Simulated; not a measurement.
Input file for the program: R-r2SCAN/def2-TZVPPD on C3H8 (SMILES CCC) with ghost functions, monomers drawn apart or pushed together. Files ending in .json are basis or fitting sets from the Basis Set Exchange.

Input:
```yaml
crystal:
  periodic: [false, false, false]
  atoms:
    - {symbol: C, position_ang: [0.90672718, -1.14060983, 4.47920100]}
    - {symbol: C, position_ang: [0.16683386, -0.09394939, 5.30807347]}
    - {symbol: C, position_ang: [-0.64578798, 0.87360642, 4.45153826]}
    - {symbol: H, position_ang: [1.47945637, -1.81858631, 5.11388325]}
    - {symbol: H, position_ang: [0.21080553, -1.74495020, 3.89213987]}
    - {symbol: H, position_ang: [1.60444020, -0.67178056, 3.78093879]}
    - {symbol: H, position_ang: [0.88403065, 0.47305419, 5.90788134]}
    - {symbol: H, position_ang: [-0.49966279, -0.59199015, 6.01756207]}
    - {symbol: H, position_ang: [-1.17058014, 1.61646636, 5.05407103]}
    - {symbol: H, position_ang: [0.00407412, 1.42821042, 3.76526940]}
    - {symbol: H, position_ang: [-1.41013882, 0.33889827, 3.87646249]}
basis:
  gaussian:
    orbitals: def2-TZVPPD.json
    ghost_atoms:
      - {symbol: F, position_ang: [-0.36194887, 0.09118167, 0.36872664]}
      - {symbol: H, position_ang: [-0.49782354, 0.35622851, 1.24795816]}
hamiltonian:
  xc: {name: r2SCAN}
scf: {lower_state_search: off}
```

It printed:

```
WARN dft: RAYON_NUM_THREADS=1 ignored (pool sized by the plan → 1); use --threads N
Functional definition: r2SCAN
these checks for a lower state are left out or cut short: stability, starts, cluster_reference, orbital_swaps, neighbouring_geometries, increment
integrals: 0.20 GiB planned
1238 factors; their error is unknown
mean field: 1.74 GiB planned
mean field evaluation 1: about -3228.9233 eV, gradient 7.1e1 eV
mean field evaluation 2: about -3216.9382 eV, gradient 9.6e1 eV
mean field evaluation 4: about -3240.9510 eV, gradient 4.2e0 eV
mean field evaluation 8: about -3240.9977 eV, gradient 4.9e-2 eV
mean field evaluation 16: about -3240.9507 eV, gradient 1.4e-2 eV
mean field -3240.95065852 eV, -119.1027399054 hartree, gradient 4.6e-6 eV, S^2 0.000000; 0 other end points of the search recorded, 0 dependent functions left out
reference -3240.95067123 eV, -119.1027403726 hartree; 13, 13 occupied and 291, 291 virtual orbitals, 1238 factors
Total energy: -3240.95067123 eV, -119.1027403726 hartree
Checks for a lower state left out: stability, starts, cluster_reference, orbital_swaps, neighbouring_geometries, increment
```

The calculation finished and met its thresholds.

Cost: about 7 core-seconds (a rough figure).
